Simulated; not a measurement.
The same path of CH$_{3}$O (5 atoms, charge -1, multiplicity 1) was run twice with different band settings. Lost on the way: C1–H3. Made: O2–H3.

Method: RKS B3LYP-D4/def2-TZVP.

Relaxed end points:

```xyz
5
Properties=species:S:1:pos:R:3
C 0.034 -0.027 -0.008
O 1.043 -0.841 -0.256
H -1.020 -0.473 -0.097
H -0.054 0.901 -0.677
H -0.004 0.441 1.038
```

```xyz
5
Properties=species:S:1:pos:R:3
C -0.253 0.472 0.134
O 0.263 -0.920 -0.254
H -0.562 -1.391 -0.356
H 0.252 1.145 -0.601
H 0.301 0.695 1.078
```

Common settings: spring 5.0 eV/Å²; optimiser quadratic models (default); start path through a guess of the saddle point; force threshold 0.05 eV/Å; iteration limit 60; end points relaxed.

| run | movable images | climbing image |
| --- | --- | --- |
| 1 | 7 | yes |
| 2 | 4 | no |

What does each run give, and how far can it be trusted?

Run 1: converged after 8 iterations, highest image 2.567 eV above the first end. A vibrational analysis at the climbing image gives one clearly imaginary mode, 1637i cm⁻¹: a first-order saddle point.
Run 2: converged after 6 iterations, highest image 2.503 eV above the first end. Neighbouring images differ by up to 1.5 eV, so the band resolves the path poorly. No image climbed, so the highest image needn't sit at the top of the path.
The orbitals stay closed-shell, which can raise the energy where a bond breaks towards radicals; this wasn't checked here. Limits of this set-up: an anion without diffuse functions, the dipole of an ion depends on the origin.

Wall times: B3LYP-D4/def2-TZVP relaxation (2 runs, 5 atoms), 6.2 to 9.7 s each; B3LYP-D4/def2-TZVP vibrational analysis, 23 s; B3LYP-D4/def2-TZVP path search (2 runs, 5 atoms), 31 to 68 s each. They ran on one thread of Arm Neoverse V1. Launch command: `dft run input.yaml --threads 1 --pin off --max-ram 2048MiB --backend cpu --events-out ev --progress --plain --runs-dir out`. The times give a sense of scale, and aren't a controlled comparison. The hosts were shared, and the program was a development build.
